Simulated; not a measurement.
C$_{3}$H$_{10}$N, charge +1, singlet, geometry from GFN2-xTB. Base run: PBE0/3-21G.

The program was given this input:
Input:
```yaml
crystal:
  periodic: [false, false, false]
  atoms:
    - {symbol: N, position_ang: [-0.00145735, -0.00078979, 0.34907080]}
    - {symbol: C, position_ang: [-0.00683148, 1.40360564, -0.09889597]}
    - {symbol: C, position_ang: [1.21940542, -0.69518278, -0.09852509]}
    - {symbol: C, position_ang: [-1.21129590, -0.70773025, -0.10870151]}
    - {symbol: H, position_ang: [-0.00247043, 1.44135056, -1.18709760]}
    - {symbol: H, position_ang: [0.87339726, 1.92496286, 0.27271406]}
    - {symbol: H, position_ang: [-0.89547623, 1.91583180, 0.26530846]}
    - {symbol: H, position_ang: [1.25459564, -0.71020410, -1.18671739]}
    - {symbol: H, position_ang: [1.22922597, -1.72074149, 0.26595109]}
    - {symbol: H, position_ang: [2.10574056, -0.18427709, 0.27308679]}
    - {symbol: H, position_ang: [-1.23721663, -0.72306702, -1.19714967]}
    - {symbol: H, position_ang: [-2.10593863, -0.20601809, 0.25545409]}
    - {symbol: H, position_ang: [-1.21357974, -1.73335144, 0.25572399]}
    - {symbol: H, position_ang: [-0.00574458, -0.00311317, 1.37596602]}
basis:
  gaussian:
    orbitals: 3-21G.json
hamiltonian:
  xc: pbe0
total_charge: 1
```
The basis file holds 3-21G in the JSON format of the Basis Set Exchange.

Variants of this job, named by their change:

| change | ΔE vs base (eV) | <S^2> |
|---|---|---|
| base | 0.00 | 0.000 |
| charge = 1; multiplicity = 5; reference = restricted open-shell | 23.44 | 6.000 |
| reference = unrestricted | 0.00 | 0.000 |
| charge = 1; multiplicity = 3 | 11.13 | 2.002 |
| charge = 2; multiplicity = 2 | 18.60 | 0.752 |
| charge = 1; multiplicity = 5 | 23.39 | 6.004 |
| charge = 2; multiplicity = 2; reference = restricted open-shell | 18.62 | 0.750 |
| charge = 2; multiplicity = 4 | 29.88 | 3.754 |
| charge = 3; multiplicity = 1 | 44.42 | 0.000 |
| charge = 0; multiplicity = 2 | -1.35 | 0.751 |

All states are at the same geometry, so the differences are vertical. Another spin state of an ion may lie lower. Anions depend strongly on diffuse functions, and one that lies above the neutral species isn't bound at this level. A row whose <S^2> is well above S(S+1) is a mixture of spin states.
